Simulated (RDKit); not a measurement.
# C4H9NO (SMILES CC(C)C(N)=O) at 3 levels

Aim: a comparison of 3 runs (MMFF94, UFF, extended Hückel) of C4H9NO. The job is set up through a Python script.

The results are computed with RDKit 2026.09.1.

1 further run of the same task is left out (set aside as unsound or not needed).

## Step 1: The molecule

C4H9NO: 15 atoms, total charge 0, spin state singlet. SMILES: `CC(C)C(N)=O`. Geometry: relaxed at GFN2-xTB. This is one conformer, not always the lowest.

Bond lengths: C1–C2 1.529 Å, C2–C3 1.528 Å, C2–C4 1.525 Å, C4–N5 1.355 Å, C4–O6 1.209 Å, C1–H7 1.088 Å, C1–H8 1.088 Å, C1–H9 1.087 Å, C2–H10 1.095 Å, C3–H11 1.087 Å, C3–H12 1.088 Å, C3–H13 1.087 Å, N5–H14 1.007 Å, N5–H15 1.004 Å. Some angles: C1–C2–C3 110.8°, C1–C2–C4 108.5°, C3–C2–C4 108.6°, C2–C4–N5 114.9°, C2–C4–O6 123.2°, N5–C4–O6 121.9°, C1–C2–H10 109.5°, C3–C2–H10 109.5°, C4–C2–H10 109.9°, C2–C1–H7 110.7°.

## Step 2: The energy at MMFF94 (run 1)

mol.xyz reads:

```xyz
15

C     -0.886030    -1.359860    -0.011830
C      0.164050    -0.271770    -0.236090
C     -0.080030     0.455430    -1.558170
C      0.062840     0.739960     0.900790
N      1.184750     0.872160     1.648920
O     -0.936460     1.381950     1.129010
H     -0.689360    -1.899860     0.912070
H     -0.881380    -2.067860    -0.837440
H     -1.870710    -0.904930     0.057920
H      1.161580    -0.723050    -0.245540
H     -0.084130    -0.251210    -2.384680
H      0.694490     1.198310    -1.737710
H     -1.041160     0.961720    -1.521470
H      1.182170     1.524060     2.415780
H      2.019390     0.344950     1.468440
```

run.py reads:

```python
# MMFF94 energy with RDKit
import json
import numpy as np
from rdkit import Chem
from rdkit.Chem import AllChem
from rdkit.Chem import rdDetermineBonds

molecule = Chem.MolFromXYZFile("mol.xyz")
rdDetermineBonds.DetermineBonds(molecule, charge=0)
print("perceived SMILES:", Chem.MolToSmiles(Chem.RemoveHs(molecule)))
symbols = [a.GetSymbol() for a in molecule.GetAtoms()]
start = molecule.GetConformer().GetPositions().copy()

props = AllChem.MMFFGetMoleculeProperties(molecule, mmffVariant="MMFF94")
ff = AllChem.MMFFGetMoleculeForceField(molecule, props)
e = ff.CalcEnergy()
g = np.array(ff.CalcGrad()).reshape(-1, 3)
print(f"MMFF94 energy {e:.5f} kcal/mol, gradient norm {np.linalg.norm(g):.4f} kcal/mol/angstrom")
print("atom  type  charge   gradient")
for i, a in enumerate(symbols):
    print(f"{a:<2}{i + 1:<3} {props.GetMMFFAtomType(i):4d} {props.GetMMFFPartialCharge(i):8.4f}  " + " ".join(f"{c:9.4f}" for c in g[i]))
names = ["Bond", "Angle", "StretchBend", "Oop", "Torsion", "VdW", "Ele"]
terms = []
for name in names:
    for other in names:
        getattr(props, f"SetMMFF{other}Term")(other == name)
    terms.append(AllChem.MMFFGetMoleculeForceField(molecule, props).CalcEnergy())
    print(f"{name:<12} {terms[-1]:11.5f} kcal/mol")
json.dump(dict(symbols=symbols, start=start.tolist(), energy=e, gradient=g.tolist(), charges_other=[props.GetMMFFPartialCharge(i) for i in range(len(symbols))], atom_types=[str(props.GetMMFFAtomType(i)) for i in range(len(symbols))], energy_term_names=names, energy_terms=terms), open("results.json", "w"))
```

Command:

```bash
python run.py
```

What it wrote:

```text
perceived SMILES: CC(C)C(N)=O
MMFF94 energy -22.40145 kcal/mol, gradient norm 48.9205 kcal/mol/angstrom
atom  type  charge   gradient
C 1      1   0.0000    -7.8359   -7.0563    3.1984
C 2      1   0.0610     0.4658   -3.2587   -3.8065
C 3      1   0.0000    -1.6251    6.6177   -8.6533
C 4      3   0.5690   -18.5578   18.7380   12.4591
N 5     10  -0.8000    -2.0174    0.9697    0.0052
O 6      7  -0.5700    23.3989  -18.5099   -9.4512
H 7      5   0.0000     0.0262    2.2380   -4.1514
H 8      5   0.0000     0.9087    4.0264    2.7359
H 9      5   0.0000     7.5255    2.0598   -0.7429
H 10     5   0.0000    -0.1331    1.2748    1.4547
H 11     5   0.0000    -0.0810    1.8948    4.7468
H 12     5   0.0000    -2.6316   -3.7352    0.9267
H 13     5   0.0000     4.7174   -4.2368    4.6578
H 14    28   0.3700     1.7282   -3.6065   -3.2999
H 15    28   0.3700    -5.8886    2.5844   -0.0793
Bond             0.96003 kcal/mol
Angle            1.04367 kcal/mol
StretchBend      0.21663 kcal/mol
Oop              0.00000 kcal/mol
Torsion          3.26093 kcal/mol
VdW              5.49070 kcal/mol
Ele            -33.37343 kcal/mol
```

Wall time 0.18 s (1 thread of Arm Neoverse V2, shared host).

## Step 3: The energy at UFF (run 2)

mol.xyz is that of step 2.

run.py reads:

```python
import json
import numpy as np
from rdkit import Chem
from rdkit.Chem import AllChem
from rdkit.Chem import rdDetermineBonds

molecule = Chem.MolFromXYZFile("mol.xyz")
rdDetermineBonds.DetermineBonds(molecule, charge=0)
print("perceived SMILES:", Chem.MolToSmiles(Chem.RemoveHs(molecule)))
symbols = [a.GetSymbol() for a in molecule.GetAtoms()]
start = molecule.GetConformer().GetPositions().copy()

ff = AllChem.UFFGetMoleculeForceField(molecule)
e = ff.CalcEnergy()
g = np.array(ff.CalcGrad()).reshape(-1, 3)
print(f"UFF energy {e:.5f} kcal/mol, gradient norm {np.linalg.norm(g):.4f} kcal/mol/angstrom")
json.dump(dict(symbols=symbols, start=start.tolist(), energy=e, gradient=g.tolist()), open("results.json", "w"))
```

Command:

```bash
python run.py
```

What it wrote:

```text
perceived SMILES: CC(C)C(N)=O
UFF energy 15.78847 kcal/mol, gradient norm 183.7708 kcal/mol/angstrom
```

It took 0.16 s on 1 thread of Arm Neoverse V2, shared host.

## Step 4: Energy and one-electron properties at extended Hückel (run 3)

mol.xyz is that of step 3.

ff.py reads:

```python
# eht eht with RDKit
import json
import numpy as np
from rdkit import Chem
from rdkit.Chem import AllChem
from rdkit.Chem import rdDetermineBonds
from rdkit.Chem import rdEHTTools

m = Chem.MolFromXYZFile("mol.xyz")
symbols = [a.GetSymbol() for a in m.GetAtoms()]
start = m.GetConformer().GetPositions().copy()

ok, res = rdEHTTools.RunMol(m, keepOverlapAndHamiltonianMatrices=True)
if not ok:
    raise RuntimeError("the extended Hueckel run failed")
eps = np.array(res.GetOrbitalEnergies())
nel = res.numElectrons
homo = (nel + 1) // 2 - 1
print(f"{res.numOrbitals} orbitals, {nel} valence electrons, sum of one-electron energies {res.totalEnergy:.4f} eV")
for i in range(max(0, homo - 5), min(len(eps), homo + 4)):
    print(f"{i + 1:4d} {eps[i]:10.4f} eV", "(HOMO)" if i == homo else "(LUMO)" if i == homo + 1 else "")
q = np.array(res.GetAtomicCharges())
print("Mulliken charges:", " ".join(f"{a}{i + 1}={c:+.3f}" for i, (a, c) in enumerate(zip(symbols, q))))
op = res.GetReducedOverlapPopulationMatrix()
pairs = [(k, i, op[i * (i + 1) // 2 + k]) for i in range(len(symbols)) for k in range(i) if abs(op[i * (i + 1) // 2 + k]) > 0.1]
print("reduced overlap populations above 0.1")
for k, i, p in pairs:
    print(f"  {symbols[k]}{k + 1}-{symbols[i]}{i + 1} {p:7.3f}")
json.dump(dict(symbols=symbols, start=start.tolist(), energy=res.totalEnergy * 23.060548, homo=eps[homo], lumo=eps[homo + 1] if homo + 1 < len(eps) else None, orbital_energies=eps.round(4).tolist(), charges_mulliken=q.tolist(), bond_orders=[[k + 1, i + 1, round(p, 4)] for k, i, p in pairs], nel=nel), open("results.json", "w"))
```

Command:

```bash
python ff.py
```

What it wrote:

```text
33 orbitals, 36 valence electrons, sum of one-electron energies -671.0893 eV
  13   -15.2294 eV
  14   -14.7462 eV
  15   -14.1933 eV
  16   -13.9080 eV
  17   -13.5548 eV
  18   -13.0236 eV (HOMO)
  19    -7.9177 eV (LUMO)
  20     2.0377 eV
  21     2.3751 eV
Mulliken charges: C1=-0.053 C2=+0.030 C3=-0.053 C4=+1.035 N5=-0.375 O6=-1.155 H7=+0.019 H8=+0.019 H9=+0.021 H10=+0.008 H11=+0.019 H12=+0.019 H13=+0.021 H14=+0.223 H15=+0.223
reduced overlap populations above 0.1
  C1-C2   0.733
  C2-C3   0.733
  C2-C4   0.823
  C4-N5   0.963
  C4-O6   0.895
  C1-H7   0.794
  C1-H8   0.793
  C1-H9   0.796
  C2-H10   0.803
  C3-H11   0.793
  C3-H12   0.794
  C3-H13   0.796
  N5-H14   0.726
  N5-H15   0.736
```

Run time: 0.16 s. Hardware: 1 thread of Arm Neoverse V2, shared host.

Atomic charges (e):

```csv
atom,Mulliken
C1,-0.053
C2,+0.030
C3,-0.053
C4,+1.035
N5,-0.375
O6,-1.155
H7,+0.019
H8,+0.019
H9,+0.021
H10,+0.008
H11,+0.019
H12,+0.019
H13,+0.021
H14,+0.223
H15,+0.223
```

## Step 5: The series

```csv
run,level,task,energy (Eh),largest force (eV/Å),wall time
1,MMFF94,energy,-0.035699,1.357,0.18 s
2,UFF,energy,0.025161,5.451,0.16 s
3,extended Hückel,properties,-24.662076,–,0.16 s
```

## Step 6: What came out

| quantity | value |
| --- | --- |
| run 3: sum of orbital energies | -24.66208 Eh |
| run 3: HOMO energy | -13.02 eV |
| run 3: LUMO energy | -7.92 eV |
| run 3: HOMO–LUMO gap | 5.11 eV |

Force-field and semi-empirical energies have zeros of their own, so their totals don't compare. All runs together took 0.5 s, the longest 0.18 s.
